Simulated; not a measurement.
Input for the program: U-wB97M-V/def2-TZVPP on Si2, 2S+1 = 3, a spin state set in the input, which need not be the lowest, a point of a bond scan (R = 2.264 Å).

Input:
```yaml
crystal:
  periodic: [false, false, false]
  atoms:
    - {symbol: Si, position_ang: [0.00000000, 0.00000000, 0.00000000]}
    - {symbol: Si, position_ang: [0.00000000, 0.00000000, 2.26354700]}
basis:
  gaussian:
    orbitals: def2-TZVPP
    pivot_positions_ang: [[0.00000000, 0.00000000, 0.00000000], [0.00000000, 0.00000000, 2.26354700]]
hamiltonian:
  xc: {name: wB97M-V}
magnetization: {spin_polarized: true, initial_magnetization: 2}
output: {forces: true, orbitals: {seedname: ./end}}
```

Program output:

```
WARN dft: RAYON_NUM_THREADS=1 ignored (pool sized by the plan → 1); use --threads N
Functional definition: wB97M-V
integrals: 0.03 GiB planned
582 factors; their error is unknown
integrals: 0.06 GiB planned
126 factors; integrals over basis functions are off by at most 1.9e-5 eV
mean field: 0.40 GiB planned
mean field evaluation 1: about -15750.1156 eV, gradient 5.3e0 eV
mean field evaluation 2: about -15750.3001 eV, gradient 2.6e0 eV
mean field evaluation 4: about -15750.3353 eV, gradient 1.2e-1 eV
mean field evaluation 8: about -15750.3426 eV, gradient 1.3e-2 eV
mean field evaluation 16: about -15750.3778 eV, gradient 4.2e-1 eV
mean field evaluation 32: about -15750.6826 eV, gradient 8.4e-1 eV
mean field -15750.73720255 eV, -578.8289159607 hartree, gradient 7.7e-7 eV, S^2 2.003320; 2 other end points of the search recorded, 0 dependent functions left out
the calculation of the forces begins
reference -15750.73723196 eV, -578.8289170415 hartree; 15, 13 occupied and 69, 71 virtual orbitals, 582 factors
Total energy: -15750.73723196 eV, -578.8289170415 hartree
Atom 0 at     0.000000     0.000000     0.000000 Å, force     0.000000     0.000000     0.389310 eV/Å
Atom 1 at     0.000000     0.000000     2.263547 Å, force    -0.000000    -0.000000    -0.389310 eV/Å
Dipole moment:     0.000000    -0.000000    -0.000000 e Å
```

The calculation finished and met its thresholds.

Cost: roughly 13 core-seconds.
